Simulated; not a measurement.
Relaxation of C2H9OS (13 atoms, charge 1, multiplicity 1), to a largest force component of 0.02 eV/Å in at most 40 steps.

Computed with RHF/STO-3G.

```xyz
13
Properties=species:S:1:pos:R:3
O -0.054 0.171 -2.953
H 0.772 0.241 -3.477
H 0.117 0.195 -1.932
H -0.586 -0.601 -3.236
C -0.230 -0.436 2.575
S 1.109 0.217 1.551
C 0.182 0.437 -0.034
H -1.051 0.275 2.601
H 0.183 -0.553 3.571
H -0.556 -1.400 2.196
H -0.696 1.050 0.147
H 0.906 0.972 -0.647
H -0.097 -0.566 -0.363
```

Question: Where does it end, and by what steps?

Answer: The run ended unconverged. The force dipped under the threshold on the way, but the program's further checks kept it going. Limits of this set-up: minimal basis, the dipole of an ion depends on the origin. After 39 steps the energy has fallen by 0.193 eV; H2 moved furthest, 1.27 Å.

| step | energy less start (eV) | largest force component (eV/Å) | accepted |
| --- | --- | --- | --- |
| 0 | 0.0000 | 2.444 | yes |
| 2 | -0.1641 | 0.602 | yes |
| 4 | -0.1719 | 0.090 | yes |
| 6 | -0.1731 | 0.082 | yes |
| 8 | -0.1737 | 0.023 | yes |
| 10 | -0.1740 | 0.044 | yes |
| 12 | -0.1743 | 0.037 | yes |
| 14 | -0.1748 | 0.068 | yes |
| 16 | -0.1754 | 0.045 | yes |
| 18 | -0.1755 | 0.034 | yes |
| 20 | -0.1755 | 0.222 | no |
| 22 | -0.1765 | 0.164 | yes |
| 24 | -0.1771 | 0.189 | yes |
| 26 | -0.1781 | 0.056 | yes |
| 28 | -0.1598 | 0.825 | no |
| 30 | -0.1792 | 0.110 | yes |
| 32 | -0.1806 | 0.065 | yes |
| 34 | -0.1826 | 0.118 | yes |
| 36 | -0.1839 | 0.032 | yes |
| 38 | -0.1873 | 0.279 | yes |
| 39 | -0.1929 | 0.175 | yes |

```xyz
13
Properties=species:S:1:pos:R:3
O 0.354 -0.215 -2.837
H 1.189 -0.749 -2.802
H 0.039 0.107 -1.944
H -0.359 -0.631 -3.382
C -0.049 -0.613 2.339
S 1.060 0.058 1.090
C -0.155 0.930 0.088
H -0.588 0.175 2.865
H 0.551 -1.155 3.066
H -0.775 -1.303 1.912
H -0.790 1.595 0.674
H 0.364 1.555 -0.637
H -0.840 0.245 -0.433
```

The run took 52 s on 1 thread of Intel(R) Xeon(R) Platinum 8488C (Sapphire Rapids), on a shared host, peak memory 0.12 GiB.
